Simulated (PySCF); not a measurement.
# NClO (nitrosyl chloride): wB97X-V/STO-3G

What is the vertical singlet–triplet gap of NClO (nitrosyl chloride) at wB97X-V/STO-3G? 

The results are computed with PySCF 2.14.0.

20 further runs of the same task are left out: 11 that didn't finish, 9 set aside as unsound or not needed.

## Step 1: The molecule

The species is NClO (3 atoms), meant as a singlet with charge 0. As SMILES, `O=NCl`. The coordinates come from a GFN2-xTB relaxation.

Bond lengths: O1–N2 1.163 Å, N2–Cl3 1.793 Å. Angles: O1–N2–Cl3 115.6°.

## Step 2: The energy at wB97X-V/STO-3G

Input file geometry.xyz:

```xyz
3
ClNO
O      0.995450    -0.326040     0.512650
N      0.005860    -0.551390    -0.056070
Cl    -1.001310     0.877440    -0.456580
```

Input file run.py:

```python
from pyscf import gto, dft

mol = gto.M(
    atom='geometry.xyz',
    basis='sto-3g',
    max_memory=1860,
    verbose=4,
)

calc0 = dft.RKS(mol)
calc0.xc = 'wb97x-v'
calc0.conv_tol = 1e-10
calc0.nlcgrids.level = 1
calc0.grids.level = 5
calc0.kernel()
if not calc0.converged:
    calc0 = calc0.newton().run(calc0.mo_coeff, calc0.mo_occ)

e_final = calc0.e_tot
print('E = %.10f Eh' % e_final)
```

Run with:

```sh
OMP_NUM_THREADS=1 python run.py
```

Log:

```text
PySCF version 2.14.0

[INPUT] num. atoms = 3
[INPUT] num. electrons = 32
[INPUT] charge = 0
[INPUT] spin (= nelec alpha-beta = 2S) = 0
[INPUT] symmetry False subgroup None
[INPUT] Mole.unit = angstrom
[INPUT] Symbol           X                Y                Z      unit          X                Y                Z       unit  Magmom
[INPUT]  1 O      0.995450000000  -0.326040000000   0.512650000000 AA    1.881127870698  -0.616126305653   0.968768097758 Bohr   0.0
[INPUT]  2 N      0.005860000000  -0.551390000000  -0.056070000000 AA    0.011073795090  -1.041976087824  -0.105956943804 Bohr   0.0
[INPUT]  3 Cl    -1.001310000000   0.877440000000  -0.456580000000 AA   -1.892201665788   1.658121290738  -0.862811153954 Bohr   0.0

nuclear repulsion = 89.0885641129567
number of shells = 11
number of NR pGTOs = 57
number of NR cGTOs = 19
basis = sto-3g
ecp = {}

[... 64 lines left out ...]
converged SCF energy = -583.243714368279
E = -583.2437143683 Eh
```

Run time: 18 s. Hardware: 1 thread of Intel Xeon Platinum 8259CL at 2.50GHz (Skylake/Cascade Lake), shared host; peak memory 0.19 GiB.

## Step 3: The triplet at the same level

Input file job.py:

```python
from pyscf import gto, dft

mol = gto.M(
    atom='''
O      0.995450    -0.326040     0.512650
N      0.005860    -0.551390    -0.056070
Cl    -1.001310     0.877440    -0.456580
''',
    spin=2,
    max_memory=1860,
    basis='sto-3g',
    verbose=3,
)

calc0 = dft.UKS(mol, xc='wb97x-v')
calc0.conv_tol = 1e-10
calc0.grids.level = 5
calc0.nlcgrids.level = 1
calc0.kernel()
if not calc0.converged:
    calc0 = calc0.newton().run(calc0.mo_coeff, calc0.mo_occ)

etot = calc0.e_tot
print('Final energy', etot)
```

Run with:

```sh
OMP_NUM_THREADS=1 python job.py
```

Log:

```text
WARN: HOMO -0.053143815066568 >= LUMO -0.262323284742849

converged SCF energy = -583.17797222949  <S^2> = 2.0085597  2S+1 = 3.0057011
Final energy -583.1779722294905
```

It took 24 s on 1 thread of Intel Xeon Platinum 8259CL at 2.50GHz (Skylake/Cascade Lake), shared host; peak memory 0.2 GiB.

## Step 4: Summary of results

At wB97X-V/STO-3G:

```
                                        quantity          value
                           singlet: total energy  -583.24371 Eh
                          singlet: dipole moment         1.57 D
                            singlet: HOMO energy       -8.41 eV
                            singlet: LUMO energy        1.55 eV
                          singlet: HOMO–LUMO gap        9.96 eV
                           triplet: total energy  -583.17797 Eh
                          triplet: dipole moment         0.63 D
     triplet: HOMO energy (highest over α and β)       -6.60 eV
      triplet: LUMO energy (lowest over α and β)       -0.26 eV
                                   triplet: ⟨S²⟩          2.009
vertical energy of the triplet above the singlet       1.789 eV
```

What this shows: At this shape the triplet lies 1.79 eV (41 kcal/mol) above the singlet. In a minimal basis such a difference can be off by several eV, whatever the method.
